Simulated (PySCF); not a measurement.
**doublet [C3H10N]2+: levels of theory compared**

Wanted: a comparison of 6 runs (UHF/STO-3G, UHF/3-21G, UB3LYP/6-31G*, U-wB97X/cc-pVDZ, UB2PLYP/cc-pVDZ, UCAM-B3LYP/cc-pVDZ) of doublet [C3H10N]2+. The job is set up through a Python script.

The results are computed with PySCF 2.14.0.

2 further runs of the same task are left out: 2 set aside as unsound or not needed.

### Step 1. The structure to begin with

[C3H10N]2+ has 14 atoms, charge +2, and is taken as a doublet. SMILES of the parent species: `C[NH+](C)C`. Geometry: relaxed at PBE0-D4/def2-TZVP. That shape belongs to the parent species and isn't relaxed for this state.

Bond lengths: C1–N2 1.488 Å, N2–C3 1.488 Å, N2–C4 1.488 Å, C1–H5 1.088 Å, C1–H6 1.088 Å, C1–H7 1.089 Å, N2–H8 1.021 Å, C3–H9 1.089 Å, C3–H10 1.088 Å, C3–H11 1.089 Å, C4–H12 1.089 Å, C4–H13 1.089 Å, C4–H14 1.088 Å. Some angles: C1–N2–C3 111.6°, C1–N2–C4 111.6°, C3–N2–C4 111.6°, C1–N2–H8 107.3°, C3–N2–H8 107.3°, C4–N2–H8 107.3°, N2–C1–H5 109.1°, N2–C1–H6 109.1°, N2–C1–H7 108.4°, N2–C3–H9 108.4°.

### Step 2. The energy at UHF/STO-3G (run 1)

Input file calc.py:

```python
from pyscf import gto, scf

molecule = gto.M(
    atom='''
C     -1.169929     1.396886    -1.976842
N     -0.611893    -0.301033     0.194642
C      0.353190     1.136859     2.410346
C      1.142717    -2.373307    -0.537438
H     -1.950575     0.282136    -3.519048
H     -2.521273     2.828731    -1.381201
H      0.586193     2.289403    -2.571161
H     -2.277309    -1.120419     0.724332
H      2.131611     2.027109     1.882167
H      0.654034    -0.162327     3.976362
H     -1.024610     2.571917     2.933233
H      1.428633    -3.614668     1.077711
H      2.933800    -1.536347    -1.108513
H      0.325222    -3.424940    -2.104777
''',
    spin=1,
    unit='bohr',
    verbose=3,
    basis='sto-3g',
    charge=2,
    max_memory=1860,
)

calc0 = scf.UHF(molecule)
calc0.conv_tol = 1e-10
calc0.kernel()
if not calc0.converged:
    calc0 = calc0.newton().run(calc0.mo_coeff, calc0.mo_occ)

e_final = calc0.e_tot
print(f'total energy: {e_final:.8f} hartree')
```

Run with:

```
$ OMP_NUM_THREADS=1 python calc.py
```

Output:

```text
converged SCF energy = -170.917867753341  <S^2> = 0.75669848  2S+1 = 2.0066873
total energy: -170.91786775 hartree
```

It took 0.99 s on 1 thread of Intel Xeon Platinum 8259CL at 2.50GHz (Skylake/Cascade Lake), shared host; peak memory 0.1 GiB.

### Step 3. The energy at UHF/3-21G (run 2)

Input file calc.py:

```python
from pyscf import gto, scf

mol = gto.Mole()
mol.atom = [
    ('C', (-0.619100, 0.739200, -1.046100)),
    ('N', (-0.323800, -0.159300, 0.103000)),
    ('C', (0.186900, 0.601600, 1.275500)),
    ('C', (0.604700, -1.255900, -0.284400)),
    ('H', (-1.032200, 0.149300, -1.862200)),
    ('H', (-1.334200, 1.496900, -0.730900)),
    ('H', (0.310200, 1.211500, -1.360600)),
    ('H', (-1.205100, -0.592900, 0.383300)),
    ('H', (1.128000, 1.072700, 0.996000)),
    ('H', (0.346100, -0.085900, 2.104200)),
    ('H', (-0.542200, 1.361000, 1.552200)),
    ('H', (0.756000, -1.912800, 0.570300)),
    ('H', (1.552500, -0.813000, -0.586600)),
    ('H', (0.172100, -1.812400, -1.113800)),
]
mol.max_memory = 1860
mol.verbose = 3
mol.charge = 2
mol.basis = '3-21g'
mol.spin = 1
mol.build()

calc0 = scf.UHF(mol)
calc0.conv_tol = 1e-10
calc0.kernel()
if not calc0.converged:
    calc0 = calc0.newton().run(calc0.mo_coeff, calc0.mo_occ)

e_tot = calc0.e_tot
print('E = %.10f Eh' % e_tot)
```

Run with:

```
$ OMP_NUM_THREADS=1 python calc.py
```

Output:

```text
converged SCF energy = -171.991549192834  <S^2> = 0.7601483  2S+1 = 2.0101227
E = -171.9915491928 Eh
```

It took 1.3 s on 1 thread of Intel Xeon Platinum 8259CL at 2.50GHz (Skylake/Cascade Lake), shared host; peak memory 0.11 GiB.

Run 3 isn't shown in full; the table further down has it.

### Step 4. A single-point energy at U-wB97X/cc-pVDZ (run 4)

Input file input.py:

```python
from pyscf import gto, dft

mol = gto.M(
    atom='''
C     -1.169929     1.396886    -1.976842
N     -0.611893    -0.301033     0.194642
C      0.353190     1.136859     2.410346
C      1.142717    -2.373307    -0.537438
H     -1.950575     0.282136    -3.519048
H     -2.521273     2.828731    -1.381201
H      0.586193     2.289403    -2.571161
H     -2.277309    -1.120419     0.724332
H      2.131611     2.027109     1.882167
H      0.654034    -0.162327     3.976362
H     -1.024610     2.571917     2.933233
H      1.428633    -3.614668     1.077711
H      2.933800    -1.536347    -1.108513
H      0.325222    -3.424940    -2.104777
''',
    unit='bohr',
    basis='cc-pvdz',
    spin=1,
    verbose=4,
    max_memory=1860,
    charge=2,
)

ks = dft.UKS(mol, xc='wb97x')
ks.conv_tol = 1e-10
ks.grids.level = 5
ks.kernel()
if not ks.converged:
    ks = ks.newton().run(ks.mo_coeff, ks.mo_occ)

etot = ks.e_tot
print('Final energy', etot)
```

Run with:

```
$ OMP_NUM_THREADS=1 python input.py
```

Output:

```text
PySCF version 2.14.0

[... 135 lines left out ...]
converged SCF energy = -174.103284224964  <S^2> = 0.75272557  2S+1 = 2.0027237
Final energy -174.10328422496352
```

It took 2.1 min on 1 thread of Intel Xeon Platinum 8259CL at 2.50GHz (Skylake/Cascade Lake), shared host; peak memory 0.57 GiB.

Run 5 isn't shown in full; the table further down has it.

### Step 5. The energy at UCAM-B3LYP/cc-pVDZ (run 6)

Input file start.xyz:

```xyz
14
C3H10N
C     -0.619100     0.739200    -1.046100
N     -0.323800    -0.159300     0.103000
C      0.186900     0.601600     1.275500
C      0.604700    -1.255900    -0.284400
H     -1.032200     0.149300    -1.862200
H     -1.334200     1.496900    -0.730900
H      0.310200     1.211500    -1.360600
H     -1.205100    -0.592900     0.383300
H      1.128000     1.072700     0.996000
H      0.346100    -0.085900     2.104200
H     -0.542200     1.361000     1.552200
H      0.756000    -1.912800     0.570300
H      1.552500    -0.813000    -0.586600
H      0.172100    -1.812400    -1.113800
```

Input file job.py:

```python
from pyscf import gto, dft

system = gto.M(
    atom='start.xyz',
    max_memory=1860,
    spin=1,
    basis='cc-pvdz',
    verbose=3,
    charge=2,
)

myscf = dft.UKS(system, xc='cam-b3lyp')
myscf.grids.level = 5
myscf.conv_tol = 1e-10
myscf.kernel()
if not myscf.converged:
    myscf = myscf.newton().run(myscf.mo_coeff, myscf.mo_occ)

e_tot = myscf.e_tot
print(f'total energy: {e_tot:.8f} hartree')
```

Run with:

```
$ OMP_NUM_THREADS=1 python job.py
```

Output:

```text
WARN: HOMO -0.401426231894771 >= LUMO -0.401426231894772

converged SCF energy = -174.045467475665  <S^2> = 0.7530235  2S+1 = 2.0030212
total energy: -174.04546748 hartree
```

It took 2.7 min on 1 thread of Intel Xeon Platinum 8259CL at 2.50GHz (Skylake/Cascade Lake), shared host; peak memory 0.57 GiB.

### Step 6. Overview of the runs

| run | level | integration grid | frozen core orbitals | energy (Eh) | HOMO energy (eV) | LUMO energy (eV) | ⟨S²⟩ | wall time |
| --- | --- | --- | --- | --- | --- | --- | --- | --- |
| 1 | UHF/STO-3G | – | – | -170.917868 | -25.99 | -18.89 | 0.757 | 0.99 s |
| 2 | UHF/3-21G | – | – | -171.991549 | -25.83 | -18.56 | 0.760 | 1.3 s |
| 3 | UB3LYP/6-31G* (spherical functions) | 5 | – | -174.159444 | -22.33 | -21.22 | 0.752 | 82 s |
| 4 | U-wB97X/cc-pVDZ | 5 | – | -174.103284 | -24.96 | -19.25 | 0.753 | 2.1 min |
| 5 | UB2PLYP/cc-pVDZ | 5 | 4 | -173.947086 | -23.78 | -20.15 | 0.755 | 1.8 min |
| 6 | UCAM-B3LYP/cc-pVDZ | 5 | – | -174.045467 | -23.95 | -20.06 | 0.753 | 2.7 min |

### Step 7. What came out

```
                                 quantity          value
                      run 6: total energy  -174.04547 Eh
run 6: HOMO energy (highest over α and β)      -23.95 eV
 run 6: LUMO energy (lowest over α and β)      -20.06 eV
                              run 6: ⟨S²⟩          0.753
```

In words: Totals of different functionals can't be ranked against each other. In run 1 the basis is minimal, so the values are rough. All runs together took 7.9 min, the longest 2.7 min.
